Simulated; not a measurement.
`OC1C=C1` + H₂ → `C1=CC1` + H₂O  (hydrogenolysis of a C–O bond)

Isolated molecules relaxed with PBE0-D4/def2-TZVP; ΔE leaves out vibrations. CBS: MP2 limit from def2 TZ/QZ plus the TZ coupled-cluster correction, frozen cores. This one scheme is used for every species. DFT in def2-TZVPP. B3LYP here is the variant with VWN-RPA as its local correlation; programs differ in this. HSE06 is defined as in plane-wave codes. Each species was taken in one conformer, which may not be the lowest.

(1) Is it downhill or uphill in electronic energy at CCSD(T)/CBS, and by how much? (Best estimate.)

(2) What do these levels give: LDA (SPW92), PBE-D4, CAM-B3LYP-D4, PBE0, B3LYP, HSE06, RPA@PBE/def2-TZVPP, CCSD(T)/def2-SVP, SCS-MP2/def2-TZVPP, CCSD(T)/def2-TZVPP, SCS-MP2/def2-QZVPP, CCSD/CBS(def2)? (Estimate.)

Largest T1 diagnostic among the species: 0.011.

Results:

(1) Computed: Downhill: ΔE = -82.6 kJ/mol.

(2) The program gave: LDA (SPW92) -63.6, PBE-D4 -69.6, CAM-B3LYP-D4 -74.6, PBE0 -77.8, B3LYP -78.3, HSE06 -77.7, RPA@PBE/def2-TZVPP -78.2, CCSD(T)/def2-SVP -71.2, SCS-MP2/def2-TZVPP -81.5, CCSD(T)/def2-TZVPP -81.3, SCS-MP2/def2-QZVPP -82.4, CCSD/CBS(def2) -86.1 kJ/mol.

From r2SCAN to r2SCAN0 (25 % exact exchange), in def2-TZVPP and without D4, ΔE moves by −5.4 kJ/mol. At CCSD(T), def2-SVP lies +11.4 kJ/mol from the extrapolated value and def2-TZVPP +1.3 kJ/mol.

Wall-clock times of runs on species here (2 to 8 atoms): CCSD(T)/def2-SVP single point (4 runs), 0.1 to 2.4 s each on 2 to 4 threads; MP2/def2-QZVPP single point, 14 s on 2 threads. They ran on AMD EPYC 9R45 or Intel Xeon Platinum 8375C (where recorded). Some hosts were shared, so the times are rough. The program was a development build.
